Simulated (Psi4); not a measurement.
# DSD-PBEP86/aug-cc-pVDZ (density fitting for correlation) run of B2H4F− (SMILES B[BH2-]F)

What is the vertical singlet–triplet gap of B2H4F− at DSD-PBEP86/aug-cc-pVDZ (density fitting for correlation)? 

The calculation is run with Psi4 1.11.

### Step 1. The molecule

The species is B2H4F− (7 atoms), meant as a singlet with charge -1. As SMILES, `B[BH2-]F`. The coordinates come from a GFN2-xTB relaxation.

Bond lengths: B1–B2 1.681 Å, B2–F3 1.482 Å, B1–H4 1.197 Å, B1–H5 1.194 Å, B2–H6 1.236 Å, B2–H7 1.237 Å. Angles: B1–B2–F3 115.0°, B1–B2–H6 111.7°, B1–B2–H7 111.7°, F3–B2–H6 105.7°, F3–B2–H7 105.6°, B2–B1–H4 120.9°, B2–B1–H5 127.4°, H6–B2–H7 106.6°, H4–B1–H5 111.7°.

### Step 2. The energy at DSD-PBEP86/aug-cc-pVDZ (density fitting for correlation)

Contents of calc.in:

```
memory 1600 MB

molecule molecule1 {
  -1 1
  B
  B 1 1.680731
  F 2 1.481517 1 114.96789
  H 1 1.196988 2 120.91753 3 -179.89171
  H 1 1.19421 4 111.71081 2 -179.99213
  H 2 1.23602 3 105.67463 1 123.67466
  H 2 1.236684 6 106.64121 3 -112.04869
  units angstrom
  symmetry c1
}

set {
  basis aug-cc-pVDZ
  puream true
  e_convergence 1e-09
  d_convergence 1e-08
  scf_type pk
  dft_radial_points 99
  dft_spherical_points 590
  num_frozen_docc 3
}

energy_value = energy("dsd-pbep86")
print_variables()
```

Run with:

```console
psi4 calc.in calc.out -n 1
```

calc.out:

```text
[...]
  Running in c1 symmetry.
[...]
  Nuclear repulsion =   54.246353331715980
[...]
  Multiplicity = 1
[...]
  Nalpha       = 12
  Nbeta        = 12
[...]
    Number of basis functions: 105
[...]
   @RKS iter   1:  -151.33103893731942   -9.95594e-01   4.56182e-03 ADIIS/DIIS
[...]
   @RKS iter  10:  -151.47944036379090   -6.25278e-11   9.95520e-09 DIIS
[...]
    Orbital Energies [Eh]
    ---------------------
    Doubly Occupied:
       1A    -25.455252     2A     -7.087908     3A     -7.050381
       4A     -1.161156     5A     -0.466763     6A     -0.396045
       7A     -0.317359     8A     -0.316697     9A     -0.284183
      10A     -0.232348    11A     -0.156797    12A     -0.129234
[...]
  @RKS Final Energy:  -151.47944036379090
   => Energetics <=
    Nuclear Repulsion Energy =             54.2463533317159801
    One-Electron Energy =                -321.2128338939959917
    Two-Electron Energy =                 121.2668420611270932
    DFT Exchange-Correlation Energy =      -5.7798018626379788
    Empirical Dispersion Energy =           0.0000000000000000
    VV10 Nonlocal Energy =                  0.0000000000000000
    Total Energy =                       -151.4794403637909284
[...]
 Multipole Moments:
 ------------------------------------------------------------------------------------
     Multipole            Electronic (a.u.)      Nuclear  (a.u.)        Total (a.u.)
 ------------------------------------------------------------------------------------
 L = 1.  Multiply by 2.5417464519 to convert [e a0] to [Debye]
 Dipole X            :         -0.0037777            0.0024390           -0.0013387
 Dipole Y            :         -3.3885717            2.9124116           -0.4761601
 Dipole Z            :          2.0460726           -2.3296220           -0.2835495
 Magnitude           :                                                    0.5541936
[...]
```

Wall time 24 s (1 thread of Intel Xeon Platinum 8488C (Sapphire Rapids), shared host); peak memory 0.67 GiB.

### Step 3. The triplet

Contents of job.in:

```
memory 1.6 GB

molecule system {
  -1 3
  B
  B 1 1.680731
  F 2 1.481517 1 114.96789
  H 1 1.196988 2 120.91753 3 -179.89171
  H 1 1.19421 4 111.71081 2 -179.99213
  H 2 1.23602 3 105.67463 1 123.67466
  H 2 1.236684 6 106.64121 3 -112.04869
  units angstrom
  symmetry c1
  no_reorient
  no_com
}

set globals {
  basis aug-cc-pVDZ
  reference uks
  puream true
  e_convergence 1e-09
  d_convergence 1e-08
  scf_type pk
  dft_radial_points 99
  dft_spherical_points 590
  num_frozen_docc 3
  maxiter 200
}

e_tot, wfn = energy('dsd-pbep86', return_wfn=True)
```

Run with:

```console
psi4 -i job.in -o job.out -n 1
```

job.out:

```text
[...]
  Running in c1 symmetry.
[...]
  Nuclear repulsion =   54.246353331715980
[...]
  Multiplicity = 3
[...]
  Nalpha       = 13
  Nbeta        = 11
[...]
    Number of basis functions: 105
[...]
   @UKS iter   1:  -151.22693261008442   -8.91488e-01   4.15548e-03 DIIS/ADIIS
[...]
   @UKS iter  15:  -151.37451805714818   -4.86011e-12   4.48259e-09 DIIS
[...]
   @S^2 Observed:                2.011863655E+00
[...]
    Orbital Energies [Eh]
    ---------------------
    Alpha Occupied:
       1A    -25.515859     2A     -7.148245     3A     -7.091365
       4A     -1.219164     5A     -0.541385     6A     -0.433809
       7A     -0.377958     8A     -0.371952     9A     -0.332484
      10A     -0.230484    11A     -0.222540    12A     -0.217107
      13A     -0.017187
    Alpha Virtual:
      14A      0.135165    15A      0.147911    16A      0.154462
      17A      0.166010    18A      0.170659    19A      0.178671
      20A      0.185051    21A      0.198875    22A      0.212089
      23A      0.238990    24A      0.263726    25A      0.281660
[...]
  @UKS Final Energy:  -151.37451805714818
   => Energetics <=
    Nuclear Repulsion Energy =             54.2463533317159801
    One-Electron Energy =                -320.2056296319864259
    Two-Electron Energy =                 120.3484221524733755
    DFT Exchange-Correlation Energy =      -5.7636639093510924
    Empirical Dispersion Energy =           0.0000000000000000
    VV10 Nonlocal Energy =                  0.0000000000000000
    Total Energy =                       -151.3745180571481797
[...]
 Multipole Moments:
 ------------------------------------------------------------------------------------
     Multipole            Electronic (a.u.)      Nuclear  (a.u.)        Total (a.u.)
 ------------------------------------------------------------------------------------
 L = 1.  Multiply by 2.5417464519 to convert [e a0] to [Debye]
 Dipole X            :         -0.0027597            0.0024390           -0.0003208
 Dipole Y            :         -3.3438331            2.9124116           -0.4314214
 Dipole Z            :          3.3657256           -2.3296220            1.0361036
 Magnitude           :                                                    1.1223347
[...]
```

Run time: 44 s. Hardware: 1 thread of Intel Xeon Platinum 8488C (Sapphire Rapids), shared host; peak memory 0.67 GiB.

### Step 4. Summary of results

Level: DSD-PBEP86/aug-cc-pVDZ (density fitting for correlation), 3 core orbitals frozen.

| quantity | value |
| --- | --- |
| singlet: total energy | -151.70045 Eh |
| singlet: HOMO energy (SCF part's orbitals) | -3.52 eV |
| singlet: LUMO energy (SCF part's orbitals) | 3.63 eV |
| singlet: HOMO–LUMO gap (to an unbound level, set by the basis) | 7.14 eV |
| triplet: total energy | -151.59129 Eh |
| triplet: HOMO energy (SCF part's orbitals) (highest over α and β) | -0.47 eV |
| triplet: LUMO energy (SCF part's orbitals) (lowest over α and β) | 3.20 eV |
| triplet: ⟨S²⟩ | 2.012 |
| vertical energy of the triplet above the singlet | 2.970 eV |

In words: At this shape the triplet lies 2.97 eV (68 kcal/mol) above the singlet.
